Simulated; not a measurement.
Someone proposes this structure and relaxes it. H3Si (intended: SMILES [SiH3]), every atom displaced at random, sigma 0.10 A.

```xyz
4

Si    -0.0841    -0.0562     0.2744
H     -0.5886     1.3063     0.0795
H      1.5567     0.0366    -0.1399
H     -0.8840    -1.2868    -0.2140
```
Charge 0, spin multiplicity 2.

Q: What does the optimisation end at, by frozen-core CCSD(T)/def2-TZVP, unrestricted?

A: After 5 energy evaluations the energy has fallen by 42.5 kJ/mol and the intended bonds are there. The end point (C3v): minimum.

Final geometry:
Distances (Å): Si1–H2 1.482, Si1–H3 1.482, Si1–H4 1.482; angles (°): H2–Si1–H3 111.3, H2–Si1–H4 111.3, H3–Si1–H4 111.3.

At the end point <S²> of the reference = 0.75. Bonds are judged by distance (1.2 times the sum of covalent radii, 1.32 for bridging hydrogen, 1.5 where pieces are held stiffly; atoms across a flat four-ring of two O, N, S or halogen bridges, and doubly bridged s-block atoms, are not joined).
